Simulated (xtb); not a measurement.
F2, charge -1, doublet, at the geometry of the source list (a state made from the parent by changing its charge; the spin is typed, not shown lowest); GFN2-xTB run with xtb.

Input for xtb:
```
$ xtb mol.xyz --gfn 2 --chrg -1 --uhf 1 --hess --json

# file mol.xyz
2

F      0.70100000     0.00000000     0.00000000
F     -0.70100000     0.00000000     0.00000000
```

Q: Write the output that xtb gives for this input, abridged.

A: 
```
   ID    Z sym.   atoms
    1    9 F      1, 2

           -------------------------------------------------
          |                Calculation Setup                |
           -------------------------------------------------

           -------------------------------------------------
          |                 G F N 2 - x T B                 |
           -------------------------------------------------

          ...................................................
          :                      SETUP                      :
          :.................................................:
          :  # basis functions                   8          :
          :  # atomic orbitals                   8          :
          :  # shells                            4          :
          :  # electrons                        15          :
          :  max. iterations                   250          :
          :  Hamiltonian                  GFN2-xTB          :
          :  restarted?                      false          :
          :  GBSA solvation                  false          :
          :  PC potential                    false          :
          :  electronic temp.          300.0000000     K    :
          :  accuracy                    1.0000000          :
          :  -> integral cutoff          0.2500000E+02      :
          :  -> integral neglect         0.1000000E-07      :
          :  -> SCF convergence          0.1000000E-05 Eh   :
          :  -> wf. convergence          0.1000000E-03 e    :
          :  Broyden damping             0.4000000          :
          :  net charge                         -1          :
          :  unpaired electrons                  1          :
          ...................................................

 iter      E             dE          RMSdq      gap      omega  full diag
   1     -9.4791344 -0.947913E+01  0.724E+00    0.00       0.0  T
   2     -9.4794817 -0.347324E-03  0.429E+00    0.00       1.0  T
   3     -9.4796905 -0.208806E-03  0.176E-01    0.00       1.0  T
   4     -9.4796917 -0.111967E-05  0.315E-02    0.00       2.2  T
   5     -9.4796917 -0.291415E-07  0.105E-04    0.00     671.3  T
   6     -9.4796917 -0.129674E-12  0.511E-05    0.00    1384.3  T

   *** convergence criteria satisfied after 6 iterations ***

         :::::::::::::::::::::::::::::::::::::::::::::::::::::
         ::                     SUMMARY                     ::
         :::::::::::::::::::::::::::::::::::::::::::::::::::::
         :: total energy              -9.479148715455 Eh    ::
         :: gradient norm              0.554923799642 Eh/a0 ::
         :: HOMO-LUMO gap              0.000000000000 eV    ::
         ::.................................................::
         :: SCC energy                -9.479691698591 Eh    ::
         :: -> isotropic ES            0.230423385059 Eh    ::
         :: -> anisotropic ES         -0.010685531528 Eh    ::
         :: -> anisotropic XC         -0.015030374630 Eh    ::
         :: -> dispersion             -0.000210913065 Eh    ::
         :: repulsion energy           0.000542983136 Eh    ::
         :: add. restraining           0.000000000000 Eh    ::
         :: total charge              -1.000000000000 e     ::
         :::::::::::::::::::::::::::::::::::::::::::::::::::::

           -------------------------------------------------
          |                Numerical Hessian                |
           -------------------------------------------------
step length          :   0.00500
SCC accuracy         :   0.30000
Hessian scale factor :   1.00000
frozen atoms in %    :   0.00000    0
RMS gradient         :   0.55492 !! INCOMPLETELY OPTIMIZED GEOMETRY !!

writing file <hessian>.

 vibrational frequencies (cm⁻¹)
eigval :        0.00     0.00     0.00     0.00     0.00  1702.93
           -------------------------------------------------
          |                Property Printout                |
           -------------------------------------------------

    * Orbital Energies and Occupations

         #    Occupation            Energy/Eh            Energy/eV
      -------------------------------------------------------------
         1        2.0000           -0.4581726             -12.4675
         2        2.0000           -0.4054384             -11.0325
         3        2.0000           -0.1867604              -5.0820
         4        2.0000           -0.1621620              -4.4127
         5        2.0000           -0.1621620              -4.4127
         6        2.0000           -0.1120064              -3.0478
         7        2.0000           -0.1120064              -3.0478
         8        1.0000            0.0594421               1.6175 (HOMO)
      -------------------------------------------------------------
                  HL-Gap           -0.0594421 Eh           -1.6175 eV
             Fermi-level           -0.0131411 Eh           -0.3576 eV

     #   Z          covCN         q      C6AA      α(0)
     1   9 F        0.952    -0.500    14.840     4.552
     2   9 F        0.952    -0.500    14.840     4.552

 Mol. C6AA /au·bohr⁶  :         59.359348
 Mol. C8AA /au·bohr⁸  :       1015.712644
 Mol. α(0) /au        :          9.103398

Wiberg/Mayer (AO) data.
largest (>0.10) Wiberg bond orders for each atom

 ---------------------------------------------------------------------------
     #   Z sym  total        # sym  WBO       # sym  WBO       # sym  WBO
Molecule has the following symmetry elements: (i) (Cinf) (C2) 2*(sigma)
It seems to be the Dinfh point group
 ---------------------------------------------------------------------------
     1   9 F    0.500 --     2 F    0.500
     2   9 F    0.500 --     1 F    0.500
 ---------------------------------------------------------------------------

Topologies differ in total number of bonds
Writing topology from bond orders to xtbtopo.mol

molecular dipole:
                 x           y           z       tot (Debye)
 q only:        0.000      -0.000      -0.000
   full:        0.000       0.000      -0.000       0.000
molecular quadrupole (traceless):
                xx          xy          yy          xz          yz          zz
 q only:       -1.755       0.000       0.877       0.000      -0.000       0.877
  q+dip:       -3.250       0.000       1.625       0.000      -0.000       1.625
   full:       -2.277       0.000       1.138       0.000      -0.000       1.138

           -------------------------------------------------
          |               Frequency Printout                |
           -------------------------------------------------
 vibrational frequencies (cm⁻¹)
eigval :        0.00     0.00     0.00     0.00     0.00  1702.93
 reduced masses (amu)
   1: 19.00   2: 19.00   3: 19.00   4: 19.00   5: 19.00   6: 19.00
 IR intensities (km·mol⁻¹)
   1:  0.00   2:  0.00   3: 25.66   4: 25.66   5: 25.66   6:  0.00
 Raman intensities (Ä⁴*amu⁻¹)
   1:  0.00   2:  0.00   3:  0.00   4:  0.00   5:  0.00   6:  0.00
 output can be read by thermo (or use thermo option).
 writing <g98.out> molden fake output.
 recommended (thermochemical) frequency scaling factor: 1.0
           -------------------------------------------------
          |             Thermodynamic Functions             |
           -------------------------------------------------

din symmetry found (for desy threshold:  0.10E+00) used in thermo

          ...................................................
          :                      SETUP                      :
          :.................................................:
          :  # frequencies                           1      :
          :  # imaginary freq.                       0      :
          :  linear?                              true      :
          :  only rotor calc.                    false      :
          :  symmetry                              din      :
          :  rotational number                       2      :
          :  scaling factor                  1.0000000      :
          :  rotor cutoff                   50.0000000 cm⁻¹ :
          :  imag. cutoff                  -20.0000000 cm⁻¹ :
          :.................................................:

    mode    ω/cm⁻¹     T·S(HO)/kcal·mol⁻¹    T·S(FR)/kcal·mol⁻¹   T·S(vib)
   ------------------------------------------------------------------------
   ------------------------------------------------------------------------

   temp. (K)  partition function   enthalpy   heat capacity  entropy
                                   cal/mol     cal/K/mol   cal/K/mol   J/K/mol
 298.15  VIB   1.00                    1.314      0.036      0.005
         ROT   115.                  592.502      1.987     11.413
         INT   115.                  593.816      2.023     11.417
         TR   0.227E+27             1481.254      4.968     36.817
         TOT                        2075.0696     6.9916    48.2344   201.8126

       T/K    H(0)-H(T)+PV         H(T)/Eh          T*S/Eh         G(T)/Eh
   ------------------------------------------------------------------------
    298.15    0.330683E-02    0.718639E-02    0.229177E-01   -0.157313E-01
   ------------------------------------------------------------------------

         :::::::::::::::::::::::::::::::::::::::::::::::::::::
         ::                  THERMODYNAMIC                  ::
         :::::::::::::::::::::::::::::::::::::::::::::::::::::
         :: total free energy          -9.494880035739 Eh   ::
         ::.................................................::
         :: total energy               -9.479148715455 Eh   ::
         :: zero point energy           0.003879556462 Eh   ::
         :: G(RRHO) w/o ZPVE           -0.019610876747 Eh   ::
         :: G(RRHO) contrib.           -0.015731320285 Eh   ::
         :::::::::::::::::::::::::::::::::::::::::::::::::::::

           -------------------------------------------------
          | TOTAL ENERGY               -9.479148715455 Eh   |
          | TOTAL ENTHALPY             -9.471962325160 Eh   |
          | TOTAL FREE ENERGY          -9.494880035739 Eh   |
          | GRADIENT NORM               0.554924369472 Eh/α |
          | HOMO-LUMO GAP              -1.617501630454 eV   |
           -------------------------------------------------
########################################################################
[WARNING] Runtime exception occurred
-1- hessian_numhess: Hessian on incompletely optimized geometry!
########################################################################

normal termination of xtb
```
